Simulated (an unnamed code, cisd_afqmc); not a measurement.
Species: C₃H₃N, charge 0, singlet. C3H3N (SMILES C=CC#N).
B3LYP-D3(BJ)/def2-TZVP minimum from the unnamed code:
```
C
C 1 1.3311
H 2 1.0812 1 120.63
H 2 1.0816 3 117.72 1 -180.00
H 1 1.0836 2 121.31 3 0.00
C 1 1.4256 5 115.74 2 -180.00
N 6 1.1524 5 151.58 1 180.00
```
Charge 0, spin multiplicity 1.

Atomisation energy term by term, kcal/mol (programs: unnamed code, cisd_afqmc). Radicals and triplets start from unrestricted determinants; spin-orbit coupling is neglected. Cores are frozen in correlated methods. Rows without X2C or -DK are non-relativistic. AFQMC/CISD: phaseless, guided by CISD from CCSD amplitudes; bars are statistical, one sigma. Outlying blocks are dropped, and bars are widened where a walk drifts. Over all cases where full CI ran beside it in this data, AFQMC minus full CI had a median of +0.1 mEh and passed +0.4 mEh in a tenth of the cases. CBS(X,Y): correlation extrapolated as X^-3, Hartree-Fock from the larger set. A bracket is a step between two methods taken in the basis named. '+ core + X2C': CCSD(T) terms for core correlation (cc-pwCVTZ) and scalar relativity (cc-pVTZ-DK). Where a partner has so few electrons that a lower coupled-cluster level is exact, that level stands in. The restricted determinant of C3H3N (C=CC#N, singlet) is unstable towards broken spin symmetry in at least one set run.

| term | basis | kcal/mol |
|---|---|---|
| Hartree-Fock | cc-pVQZ | 535.84 |
| CCSD correlation | CBS(cc-pVTZ,cc-pVQZ) | 205.26 |
| (T) | CBS(cc-pVTZ,cc-pVQZ) | 17.86 |
| CCSDT(Q) - CCSD(T) | cc-pVDZ | 1.05 |
| core correlation | cc-pwCVTZ | 3.99 |
| scalar relativity | X2C, cc-pVTZ-DK | -0.56 |
| minus zero-point energy | B3LYP-D3(BJ)/def2-TZVP, harmonic | -31.83 |
| sum: D0 |  | 731.6 |

The step beyond CCSD(T) by other levels: AFQMC/CISD in cc-pVTZ -0.51 ± 0.27 kcal/mol.
